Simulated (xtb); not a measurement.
C₂H₂F (SMILES C=[C]F), doublet, geometry from GFN2-xTB. Base run: GFN2-xTB run with xtb 6.7.1.

The xtb input:
```
$ xtb mol.xyz --gfn 2 --chrg 0 --uhf 1 --json

# file mol.xyz
5

C      0.01269615     0.41171885    -0.01137087
C      1.19873388    -0.11100266    -0.02785296
F     -1.19104254    -0.12604551     0.03401395
H      1.37985501    -1.18518672    -0.00369633
H      2.07094770     0.51529918    -0.06708620
```

Variants of this job, named by their change:

```csv
change,ΔE vs base (kcal/mol),SCF cycles,dipole (D)
base,0.000,10,1.66
charge = 0; multiplicity = 4,136.3,10,1.61
charge = 2; multiplicity = 2,902.3,12,-
charge = -1; multiplicity = 1,-115.0,10,-
charge = 1; multiplicity = 1,322.0,11,-
charge = 1; multiplicity = 3,375.3,10,-
charge = 0; multiplicity = 6,504.3,11,2.04
```

All states are at the same geometry, so the differences are vertical. In GFN-xTB differences between charges lack an empirical shift and aren't ionisation energies, and spin states lack spin polarisation.
